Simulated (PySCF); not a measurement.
## Complexes of chloride

Gas-phase complexes of chloride (charge -1), each in one structure from a short search with a few starts, optimised by PBE0-D3(BJ)/def2-SVPD or PBE0-D3(BJ)/def2-TZVPD; other ways of binding may lie lower. Energies in kcal/mol, CCSD(T) at its estimated basis limit, counterpoise-corrected (PySCF): interaction is complex less parts frozen as they stand in it. Contacts are written partner···chloride; electrostatic, Pauli and orbital are terms of the uncorrected MP2 energy, whose rest is dispersion or correlation. The CCSD(T) estimate is Hartree-Fock/aug-cc-pVQZ, plus the MP2 correlation part extrapolated as X⁻³ from aug-cc-pVTZ and aug-cc-pVQZ, plus CCSD(T) less MP2 in aug-cc-pVDZ; noble-gas cores are frozen. It isn't the exact limit.

Frequency runs check only 6 of the 7 structures; these show no clear imaginary mode.

(1) Order these partners of chloride by interaction energy, strongest first: chlorotrifluoromethane, fluoroform, water, formaldehyde, acetonitrile, ammonia, hydrogen cyanide.

Results:

(1) hydrogen cyanide (-22.9), fluoroform (-16.5), water (-15.4), acetonitrile (-14.4), formaldehyde (-11.3), chlorotrifluoromethane (-10.8), ammonia (-8.9).
| partner | contact | distance (Å) | interaction | electrostatic | Pauli | orbital |
| --- | --- | --- | --- | --- | --- | --- |
| hydrogen cyanide | H···Cl | 2.02 | -22.9 | -30.9 | 25.3 | -15.5 |
| fluoroform | H···Cl | 2.19 | -16.5 | -22.6 | 16.8 | -8.5 |
| water | H···Cl | 2.12 | -15.4 | -19.9 | 15.4 | -7.9 |
| acetonitrile | H···Cl | 2.25 | -14.4 | -18.8 | 15.6 | -8.2 |
| formaldehyde | C···Cl | 2.86 | -11.3 | -18.8 | 18.3 | -8.0 |
| chlorotrifluoromethane | Cl···Cl | 2.91 | -10.8 | -16.7 | 19.9 | -9.5 |
| ammonia | H···Cl | 2.32 | -8.9 | -11.4 | 10.7 | -5.4 |

Run times: 13 timed runs behind this (inputs of 4 to 7 atoms) took 20 s to 20 min of wall time each (median 2.1 min), on one thread of various AMD EPYC, Arm Neoverse and Intel Xeon processors. The hosts were shared with other jobs.
